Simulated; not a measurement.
# Reading a saddle point

A first-order saddle point of C₂H₈Si, closed shell, PBE0-D4/def2-TZVP, with one imaginary mode of 1032i cm⁻¹:

Si1  (0.353, 1.172, 0.153)
C2  (0.186, -0.969, 0.588)
C3  (-0.574, -0.865, -0.581)
H4  (-0.568, 0.676, -1.065)
H5  (0.897, 2.538, 0.531)
H6  (-0.888, 1.216, 0.988)
H7  (1.535, 0.699, -0.633)
H8  (-0.318, -1.058, 1.541)
H9  (1.185, -1.381, 0.536)
H10  (-1.657, -0.853, -0.525)
H11  (-0.152, -1.175, -1.531)
(Å)

Program: an electronic-structure code. Basis: def2-TZVPP and def2-QZVPP. Cores are frozen in the correlated methods. Extrapolation: Hartree–Fock as exp(−7.88 √X), correlation as X^−2.97.

Q: Which contacts change along the imaginary mode, and what lies on either side? (A judgement: the text doesn't fix the answer.)

A: The calculation gives: The step is C₂H₈Si (CC[SiH3]) → C₂H₄ (C=C) + SiH₄, with the molecules in contact on both sides. Shortening one way: Si1–H4; lengthening the same way: Si1–C2, C3–H4.
```json
{"pair": "Si1–H4", "one side (Å)": "3.06", "saddle (Å)": "1.60", "other side (Å)": "1.48"}
{"pair": "Si1–C2", "one side (Å)": "1.88", "saddle (Å)": "2.19", "other side (Å)": "3.72"}
{"pair": "C3–H4", "one side (Å)": "1.09", "saddle (Å)": "1.62", "other side (Å)": "3.24"}
```

Q: Which side is lower, and how far does the saddle lie above each? (Judge from chemistry; the value comes from the calculation.)

A: The calculation gives: The side with Si1–C2, C3–H4 short is lower by 129.5 kJ/mol; the saddle lies 348.7 kJ/mol above it and 219.2 kJ/mol above the other (CCSD(T) at an estimated basis limit (MP2 extrapolated from triple and quadruple zeta, plus CCSD(T) − MP2 in triple zeta); electronic energies).

The T1 diagnostic stays at or below 0.017.

For scale, one of the runs: CCSD(T)/def2-TZVPP, 216 basis functions, launched by `dft run in.yaml --threads 2 --pin off --events-out ev --progress --plain --max-ram 4352MiB`. The run took 24 s on 2 CPU threads of an Intel Xeon 6975P-C (shared host), with 3.3 GiB of host memory at its peak.
